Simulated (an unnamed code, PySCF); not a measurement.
Potential energy curve for FLi, triplet (an excited spin state: the ground state is a singlet).

- UKS-B3LYP/6-31G* = unrestricted B3LYP/6-31G*, spherical d (PySCF)
- UKS-PBE = unrestricted PBE/cc-pVDZ (unnamed code)
- ROCCSD = CCSD on ROHF/cc-pVDZ, frozen core in the unnamed code

Energies are in kcal/mol, each relative to the lowest point of its own curve between 2.01 and 2.99 Å, where full CI is lowest.

```csv
R / Å,UKS-B3LYP/6-31G*,UKS-PBE,ROCCSD
1.33,53.8,58.2,61.6
1.44,29.1,32.6,34.8
1.53,17.2,20.0,21.6
1.62,10.0,12.1,13.2
1.68,6.9,8.5,9.4
1.77,3.9,4.9,5.6
1.81,2.9,3.8,4.5
1.86,2.1,2.7,3.3
1.91,[?],1.9,2.4
2.01,0.6,0.9,1.3
2.10,[?],0.3,0.7
2.19,0.0,0.1,[?]
2.33,0.0,0.0,0.1
2.49,0.2,0.2,0.0
2.69,0.5,0.5,0.0
2.99,1.1,1.3,[?]
3.26,1.6,1.9,0.2
3.63,2.1,[?],0.4
4.05,2.4,3.5,0.5
4.65,2.6,4.0,[?]
5.38,2.9,4.3,0.7
6.27,3.2,4.5,0.8
```

Task: Fill in the missing entries.

Result: 
- 1.91, UKS-B3LYP/6-31G*: 1.4
- 2.10, UKS-B3LYP/6-31G*: 0.2
- 2.19, ROCCSD: 0.3
- 2.99, ROCCSD: 0.1
- 3.63, UKS-PBE: 2.8
- 4.65, ROCCSD: 0.6
